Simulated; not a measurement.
## Which is lower?

Two relaxed structures of C3H3O (charge -1), singlet (PBE0-D4/def2-TZVPD; forces vanish, vibrations not checked).

A:

```
7
angstrom
C -0.6764 1.0982 -0.0514
C 0.0150 0.0375 -0.4218
C 0.6551 -1.1009 -0.0078
O 0.2640 -2.2950 0.0349
H -0.9926 1.8745 -0.7561
H -1.0024 1.2781 0.9847
H 1.7373 -0.8924 0.2174
```

B:

```json
{"atom": "C1", "x (Å)": "-0.6850", "y (Å)": "1.0700", "z (Å)": "-0.0711"}
{"atom": "C2", "x (Å)": "-0.5348", "y (Å)": "-0.2042", "z (Å)": "0.3752"}
{"atom": "C3", "x (Å)": "0.5763", "y (Å)": "-1.1097", "z (Å)": "0.0677"}
{"atom": "O4", "x (Å)": "0.7537", "y (Å)": "-1.6966", "z (Å)": "-0.9938"}
{"atom": "H5", "x (Å)": "-0.0830", "y (Å)": "1.4397", "z (Å)": "-0.8973"}
{"atom": "H6", "x (Å)": "-1.2977", "y (Å)": "1.8021", "z (Å)": "0.4495"}
{"atom": "H7", "x (Å)": "-1.1092", "y (Å)": "-0.5250", "z (Å)": "1.2477"}
```

Basis: def2-TZVPPD; cores frozen in the correlated methods. B3LYP uses VWN-RPA correlation.

Question: Which structure is lower at CCSD(T), and by how much? (Judge from chemistry; the value comes from the calculation.)

Answer: The calculation gives: A, by 14.40 kcal/mol (electronic energy, against the other). By their contacts, A is C₃H₃O ([CH2][C][CH][O]), total charge -1 and B is C₃H₃O ([CH2][CH][C][O]), total charge -1.

All methods give the same order:

| method | E(B) − E(A) (kcal/mol) |
| --- | --- |
| PBE-D4 | 15.60 |
| r2SCAN-D4 | 16.19 |
| PBE0-D4 | 16.29 |
| B3LYP-D4 | 15.48 |
| wB97M-V | 15.02 |
| HF | 14.16 |
| MP2 | 16.60 |
| CCSD | 14.54 |
| CCSD(T) | 14.40 |

No T1 diagnostic of these runs exceeds 0.023. The restricted Hartree–Fock reference is unstable towards an unrestricted one at one or more of these structures.

Labels in which every atom is bracketed show which atoms are joined, not bond orders.

For scale, one of the runs: CCSD(T)/def2-TZVPPD, 202 basis functions, launched by `dft run in.yaml --threads 2 --pin off --events-out ev --progress --plain --max-ram 4352MiB`. The run took 91 s on 2 CPU threads of an Arm Neoverse V1 (shared host), with 2.7 GiB of host memory at its peak.
